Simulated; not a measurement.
Trigonal Se

Level of theory: revPBE (plane waves, PAW).

Numerical settings: plane-wave cutoff 520 eV, 12×12×8 k mesh (along the axes of the cell as run), Fermi–Dirac smearing 0.01 eV, scalar-relativistic PAW data made under PBE.

Cell (relaxed at this level):

```yaml
crystal:
  lattice:
    - [3.31094, -5.73472, 0.00000]
    - [3.31094, 5.73472, 0.00000]
    - [0.00000, 0.00000, 4.99371]
  atoms:
    - { symbol: Se, position: [0.00000, 0.14734, 0.66667] }
    - { symbol: Se, position: [0.85266, 0.85266, 0.00000] }
    - { symbol: Se, position: [0.14734, 0.00000, 0.33333] }
```

| Quantity | Result |
|---|---|
| band gap | 1.90 eV (indirect) |
| smallest direct gap on the k points sampled | 2.03 eV |
| Γ–Γ gap | 3.05 eV |

Note: revPBE without a dispersion term barely binds the Se chains to each other. The relaxed cell (a = 6.62 Å) has more than twice the volume of real trigonal Se, in a very shallow minimum. The gaps are therefore those of nearly separate chains, not of the crystal at its real spacing.

Spin–orbit coupling is not included.

Static lattice: no zero-point or thermal effects.

Computing time: very roughly 30 core-minutes.
